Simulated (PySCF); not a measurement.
Species: C5H (doublet state).
Numbering: `[CH:1]#[C:2][C:3]1[C:4]#[C:5]1` (hydrogens: H6 on C1)

Method used: PBE0-D3(BJ)/def2-SVP geometry optimisation, gas phase in PySCF.

Question: List the bond lengths, angles and torsions at this level.

Answer: 
```tsv
bond	length (Å)	order
C1≡C2	1.216	triple
C2–C3	1.385	single
C3–C4, C3–C5	1.389	single
C4≡C5	1.360	triple
C1–H6	1.076	single
```

Bonds in one row agree within 0.01 Å and their mean is given. Orders are formal, as drawn. A selection of angles:
```tsv
angle	degrees
C2–C1–H6	179.9
C1–C2–C3	179.9
C2–C3–C4	150.6
C4–C3–C5	58.6
C3–C4–C5	60.6
```

Dihedral angles: C2–C3–C4–C5 180° (antiperiplanar); C2–C3–C5–C4 180° (antiperiplanar).

The 5 heavy atoms lie in one plane (0.000 Å rms). The 3-membered ring C3–C4–C5 has internal angles of 58.6° to 60.8°. C3 (carbon bonded to 3 C) has angles 150.8°, 150.6° and 58.6°, sum 360.0°, 0.00 Å off the plane of its three neighbours. C4 (carbon bonded to 2 C) is bent (angle 60.6°). The 5 C–C bonds span 1.216 Å (C1≡C2, drawn triple in a drawing that doesn't fit all lengths) to 1.390 Å (C3–C4, drawn single in a drawing that doesn't fit all lengths), a spread of 0.174 Å.

Point group: C2v (every atom within 0.08 Å of its image). Not checked by PBE0-D3(BJ)/def2-SVP frequencies. ⟨S²⟩ = 0.762 (exact for a doublet: 0.75).

Timing: the PBE0-D3(BJ)/def2-SVP geometry optimisation behind this (6 atoms in its input) took 24 s of wall time on one thread of Intel Xeon Platinum 8488C, with a peak memory of 0.32 GiB. The host was shared with other jobs, which can slow a run.
